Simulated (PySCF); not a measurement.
A run for PySCF: R-B3LYP/3-21G on CHN (SMILES C#N).

```python
from pyscf import gto, scf, dft, mp
from pyscf.data.elements import chemcore

mol = gto.M(
    atom='''
    C    -1.24173655    1.04102897    0.17973314
    N    -1.98824096    1.38178261   -0.62158182
    H    -0.54110061    0.72179297    0.93158787
    ''',
    basis='3-21g',
    charge=0, spin=0, verbose=3, max_memory=1800)
mf = dft.RKS(mol, xc='b3lyp')
mf.conv_tol = 1e-8
mf.max_cycle = 100
mf.kernel()
if not mf.converged:
    mf = mf.newton().run(mf.mo_coeff, mf.mo_occ)
```

Output:

```
converged SCF energy = -92.907049909235
```

The calculation finished and met its thresholds.

Cost: roughly 0.7 core-seconds.
